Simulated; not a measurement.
System: CH$_{4}$, charge 0, singlet. CH4 (methane, SMILES C).
B3LYP-D3(BJ)/def2-TZVP minimum from the program:
```xyz
5

C      0.0000     0.0000     0.0000
H      0.6205     0.6269     0.6390
H     -0.6429    -0.6249     0.6185
H      0.6369    -0.6328    -0.6166
H     -0.6146     0.6308    -0.6409
```

Property: enthalpy of formation at 298 K (by atomisation, with harmonic B3LYP-D3(BJ) thermal terms and the atoms' measured values of the G2/97 table; no spin-orbit terms), in kJ/mol. Radicals and triplets start from unrestricted determinants; spin-orbit coupling is neglected. CBS(X,Y): correlation extrapolated as X^-3, Hartree-Fock from the larger set (Q,5: extrapolated as (X+1)exp(-9√X)). A bracket is a step between two methods taken in the basis named. The functionals are non-relativistic, so their misses hold any scalar relativity. Double hybrids freeze cores in their MP2 part. 'core' is core correlation in cc-pwCVTZ, 'X2C' scalar relativity in cc-pVTZ-DK, both at CCSD(T). Where a partner has so few electrons that a lower coupled-cluster level is exact, that level stands in.

Measured: -17.8 kcal/mol, -74.5 kJ/mol (Active Thermochemical Tables 1.112 (ions: stationary electron), as tabulated in the package chemicals); atomic spin-orbit terms, which the calculations lack, would raise the computed values.

Q: How far off this value is PBE/def2-TZVPD, in which direction, and which of these levels come nearer: r2SCAN/def2-TZVPD, B3LYP/def2-TZVPD, B2PLYP/def2-TZVPD, CCSD(T)/CBS(cc-pVQZ,cc-pV5Z) + core + X2C?

A: PBE gives -70.7 kJ/mol, 3.8 kJ/mol above it. Errors of the others: r2SCAN/def2-TZVPD 8.6; B3LYP/def2-TZVPD 1.1; B2PLYP/def2-TZVPD 21.9; CCSD(T)/CBS(cc-pVQZ,cc-pV5Z) + core + X2C 0.9; CCSD(T)/CBS(cc-pVQZ,cc-pV5Z) + [CCSDT(Q) - CCSD(T)]/cc-pVQZ + [CCSDTQ - CCSDT(Q)]/cc-pVDZ + core + X2C 0.9 kJ/mol. Nearer than PBE: B3LYP/def2-TZVPD, CCSD(T)/CBS(cc-pVQZ,cc-pV5Z) + core + X2C, CCSD(T)/CBS(cc-pVQZ,cc-pV5Z) + [CCSDT(Q) - CCSD(T)]/cc-pVQZ + [CCSDTQ - CCSDT(Q)]/cc-pVDZ + core + X2C.
